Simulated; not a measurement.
Starting geometry of a relaxation: HO2 (intended: SMILES [O]O), bond O1-H3 stretched by 1.4 A.

```xyz
3

O      0.1974     0.7462     0.0546
O      1.3456     0.1306     0.0226
H     -1.5429    -0.8768    -0.0772
```
Charge 0, spin multiplicity 2.

Does this structure survive relaxation with frozen-core CCSD(T)/def2-TZVP, unrestricted as run, and what comes out?

After 21 energy evaluations the energy has fallen by 0.317 eV and it ends as separated O2 + H (closest contact O1···H3 3.8 Å). The end point (Cs): very flat minimum (lowest mode 13 cm⁻¹; its symmetry is not resolved).

Final geometry:
```xyz
3

O      0.6479     0.9309     0.0721
O      1.7480     0.4236     0.0473
H     -2.3957    -1.3545    -0.1194
```

Another start of this set ends 2.16 eV lower at this level (the intended structure, SMILES [O]O; Cs). <S²> of the reference determinant is 1.80 against 0.75 for a pure state, so the energy is that of a mixture of spin states. Which piece holds the spin is not read from the run. Distances between the pieces and their soft modes are only loosely converged. Bonds are judged by distance (1.2 times the sum of covalent radii, 1.32 for bridging hydrogen, 1.5 where pieces are held stiffly; atoms across a flat four-ring of two O, N, S or halogen bridges, and doubly bridged s-block atoms, are not joined).
